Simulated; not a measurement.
For zinc-blende MgS (metastable phase), revPBE (PAW) gives:

| Quantity | Value |
|---|---|
| lattice constant a | 5.743 Å |
| cohesive energy | 3.48 eV/atom |

Question: What does r²SCANh (PAW) give for the same quantities?

Answer: 
- lattice constant a: 5.655 Å (falls by 1.5 %)
- cohesive energy: 3.95 eV/atom (grows by 0.47 eV/atom)

Changes are worked out from the printed values.

Unless a cell is named, each level is at its own relaxed cell (revPBE 23.68, r²SCANh 22.61 Å³/atom).

The program's density-functional and Hartree–Fock values are scalar-relativistic unless marked +SOC, with PAW data made under PBE.
